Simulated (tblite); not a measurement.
Compound: 1,3,5-trioxane, C3H6O3.
Numbering: `[CH2:1]1[O:2][CH2:3][O:4][CH2:5][O:6]1` (hydrogens: H7, H8 on C1; H9, H10 on C3; H11, H12 on C5)

Computed with GFN2-xTB (tblite), gas phase: Langevin dynamics at 300 K from the optimised GFN2-xTB geometry, time step 0.5 fs, friction 0.01 fs⁻¹, 2000 steps. The instantaneous temperature is 2·E(kin)/(3Nk) with all 3N coordinates.

| t (fs) | T (K) | E(pot) above start (eV) | C1–O2 (Å) | O2–C3 (Å) | C3–O4 (Å) | O4–C5 (Å) | C5–O6 (Å) | C1–H7 (Å) |
| --- | --- | --- | --- | --- | --- | --- | --- | --- |
| 0 | 262 | 0.000 | 1.400 | 1.399 | 1.399 | 1.399 | 1.400 | 1.090 |
| 25 | 202 | 0.259 | 1.403 | 1.396 | 1.391 | 1.370 | 1.387 | 1.031 |
| 50 | 233 | 0.295 | 1.437 | 1.401 | 1.419 | 1.406 | 1.425 | 1.124 |
| 75 | 202 | 0.271 | 1.367 | 1.386 | 1.381 | 1.429 | 1.372 | 1.145 |
| 100 | 196 | 0.220 | 1.421 | 1.423 | 1.361 | 1.395 | 1.367 | 1.081 |
| 125 | 168 | 0.305 | 1.423 | 1.419 | 1.365 | 1.377 | 1.434 | 1.047 |
| 150 | 184 | 0.308 | 1.412 | 1.422 | 1.422 | 1.448 | 1.444 | 1.111 |
| 175 | 194 | 0.391 | 1.374 | 1.387 | 1.450 | 1.415 | 1.330 | 1.132 |
| 200 | 295 | 0.315 | 1.420 | 1.415 | 1.403 | 1.376 | 1.455 | 1.041 |
| 225 | 257 | 0.381 | 1.414 | 1.368 | 1.422 | 1.383 | 1.477 | 1.074 |
| 250 | 317 | 0.230 | 1.376 | 1.360 | 1.412 | 1.439 | 1.360 | 1.107 |
| 275 | 285 | 0.335 | 1.385 | 1.407 | 1.380 | 1.408 | 1.365 | 1.130 |
| 300 | 356 | 0.309 | 1.397 | 1.385 | 1.433 | 1.364 | 1.464 | 1.130 |
| 325 | 342 | 0.389 | 1.355 | 1.399 | 1.472 | 1.399 | 1.447 | 1.088 |
| 350 | 359 | 0.352 | 1.399 | 1.414 | 1.409 | 1.410 | 1.331 | 1.074 |
| 375 | 259 | 0.368 | 1.465 | 1.382 | 1.400 | 1.450 | 1.391 | 1.127 |
| 400 | 365 | 0.318 | 1.402 | 1.345 | 1.371 | 1.414 | 1.441 | 1.147 |
| 425 | 350 | 0.193 | 1.365 | 1.446 | 1.385 | 1.409 | 1.389 | 1.089 |
| 450 | 287 | 0.336 | 1.396 | 1.491 | 1.385 | 1.434 | 1.364 | 1.053 |
| 475 | 265 | 0.464 | 1.388 | 1.357 | 1.494 | 1.367 | 1.432 | 1.113 |
| 500 | 403 | 0.258 | 1.422 | 1.372 | 1.440 | 1.399 | 1.415 | 1.125 |
| 525 | 231 | 0.483 | 1.425 | 1.464 | 1.358 | 1.468 | 1.355 | 1.104 |
| 550 | 280 | 0.420 | 1.385 | 1.427 | 1.368 | 1.389 | 1.432 | 1.039 |
| 575 | 265 | 0.503 | 1.382 | 1.351 | 1.452 | 1.375 | 1.500 | 1.071 |
| 600 | 447 | 0.429 | 1.396 | 1.463 | 1.382 | 1.437 | 1.368 | 1.143 |
| 625 | 323 | 0.537 | 1.491 | 1.410 | 1.378 | 1.419 | 1.341 | 1.114 |
| 650 | 290 | 0.589 | 1.433 | 1.343 | 1.394 | 1.400 | 1.415 | 1.056 |
| 675 | 278 | 0.645 | 1.385 | 1.531 | 1.441 | 1.411 | 1.458 | 1.106 |
| 700 | 265 | 0.446 | 1.356 | 1.420 | 1.409 | 1.390 | 1.359 | 1.120 |
| 725 | 406 | 0.338 | 1.426 | 1.388 | 1.425 | 1.422 | 1.358 | 1.080 |
| 750 | 316 | 0.309 | 1.447 | 1.392 | 1.430 | 1.428 | 1.384 | 1.067 |
| 775 | 263 | 0.467 | 1.382 | 1.342 | 1.404 | 1.401 | 1.416 | 1.102 |
| 800 | 332 | 0.311 | 1.363 | 1.410 | 1.440 | 1.412 | 1.441 | 1.121 |
| 825 | 258 | 0.455 | 1.381 | 1.450 | 1.396 | 1.406 | 1.379 | 1.110 |
| 850 | 326 | 0.383 | 1.386 | 1.381 | 1.410 | 1.434 | 1.422 | 1.086 |
| 875 | 188 | 0.497 | 1.389 | 1.355 | 1.432 | 1.388 | 1.436 | 1.090 |
| 900 | 295 | 0.249 | 1.399 | 1.439 | 1.410 | 1.415 | 1.405 | 1.087 |
| 925 | 272 | 0.195 | 1.425 | 1.400 | 1.404 | 1.438 | 1.381 | 1.098 |
| 950 | 232 | 0.346 | 1.364 | 1.393 | 1.409 | 1.428 | 1.364 | 1.107 |
| 975 | 250 | 0.188 | 1.371 | 1.389 | 1.371 | 1.365 | 1.438 | 1.084 |
| 1000 | 278 | 0.178 | 1.424 | 1.413 | 1.376 | 1.373 | 1.388 | 1.081 |

**Question.** From 500 fs on, how do temperature and potential energy compare with equipartition?

**Answer.** The mean temperature of these 21 frames is 295 K against the target 300 K, and the mean potential energy 0.39 eV against 30 × kT/2 = 0.39 eV for 30 classical harmonic modes. For 12 atoms in a canonical ensemble the temperature itself scatters by T·√(2/(3N)) = 71 K; here its standard deviation is 61 K. The whole run lasts only 10 friction times of 100 fs, so these averages carry a wide statistical error.

**Question.** What are the kinetic and total energies of the listed frame with the highest potential energy?

**Answer.** The one at 675 fs, 0.645 eV above the start. Its kinetic energy is 3NkT/2 = 0.431 eV at 278 K, so the sum is 1.08 eV; over the listed frames the sum runs from 0.41 to 1.12 eV, since the thermostat adds and removes energy.

**Question.** How much do the listed bonds fluctuate from 500 fs on?

**Answer.** 
```csv
bond,at the start (Å),mean (Å),standard deviation (Å)
C1–O2,1.400,1.401,0.032
O2–C3,1.399,1.406,0.045
C3–O4,1.399,1.406,0.027
O4–C5,1.399,1.409,0.025
C5–O6,1.400,1.403,0.039
C1–H7,1.090,1.095,0.024
```

The motion is classical and holds no zero-point motion.

The cost below is that of the whole dynamics run. Time: 5.1 s of wall time; peak memory 0.18 GiB. Hardware: Intel Xeon 6975P-C, one thread (shared host).
